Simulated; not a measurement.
The input, for the program:

```yaml
crystal:
  periodic: [false, false, false]
  atoms:
    - {symbol: N, position_ang: [0.018534, -0.018554, 0.018701]}
    - {symbol: H, position_ang: [0.608878, 0.573748, 0.608915]}
    - {symbol: H, position_ang: [-0.574387, -0.606800, 0.610385]}
    - {symbol: H, position_ang: [-0.902145, 0.903087, -0.910238]}
    - {symbol: H, position_ang: [0.610095, -0.612207, -0.568931]}
basis:
  gaussian: {orbitals: 6-31G}
total_charge: 1
correlation: {method: fic_mrcisd_q_relaxed, electrons: valence, active_space: {window: {electrons: 6, orbitals: 3}}}
```

```sh
$ dft run in.yaml --threads 1 --pin off --events-out ev --progress --plain --max-ram 2393MiB
```

Output:

```
260 factors; integrals over basis functions are off by at most 2.5e-4 eV
mean field evaluation 1: about -1530.0121 eV, gradient 4.8e1 eV
mean field evaluation 2: about -1530.0098 eV, gradient 4.8e1 eV
mean field evaluation 4: about -1534.9493 eV, gradient 1.5e0 eV
mean field evaluation 8: about -1534.9625 eV, gradient 2.0e-5 eV
mean field -1534.96254972 eV, -56.4088332671 hartree, gradient 3.6e-6 eV, S^2 0.000000; 0 other end points of the search recorded, 0 dependent functions left out
reference -1534.96254972 eV, -56.4088332671 hartree; 5, 5 occupied and 12, 12 virtual orbitals, 260 factors
state -1534.96254972 eV, -56.4088332671 hartree
contracted CI cycle   1: correlation 0.00000000 eV, 0.0000000000 hartree, residual 1.69e1 eV
contracted CI cycle   2: correlation -3.61254421 eV, -0.1327585511 hartree, residual 3.46e0 eV
contracted CI cycle   3: correlation -3.86794733 eV, -0.1421444426 hartree, residual 1.14e0 eV
contracted CI cycle   4: correlation -3.89495081 eV, -0.1431368020 hartree, residual 3.31e-1 eV
contracted CI cycle   5: correlation -3.89711578 eV, -0.1432163635 hartree, residual 9.61e-2 eV
contracted CI cycle   6: correlation -3.89726634 eV, -0.1432218964 hartree, residual 2.49e-2 eV
contracted CI cycle   7: correlation -3.89727619 eV, -0.1432222585 hartree, residual 5.96e-3 eV
contracted CI cycle   8: correlation -3.89727675 eV, -0.1432222791 hartree, residual 1.33e-3 eV
contracted CI cycle   9: correlation -3.89727678 eV, -0.1432222801 hartree, residual 3.44e-4 eV
state -1534.96254972 eV, -56.4088332671 hartree; corrected -1539.13868336 eV, -56.5623033478 hartree
WARN: 3 active orbitals are nearly empty or full. The corrections depend on them more than the energy does, and are more stable in an active space without them
Total energy: -1539.13868336 eV, -56.5623033478 hartree
```

The active space holds one configuration alone, so it describes no static correlation.

Natural occupations: 2.0000 2.0000 2.0000.

Ran on 1 thread of Arm Neoverse V2, shared host: 0.27 s wall, 0.16 GiB peak host memory.
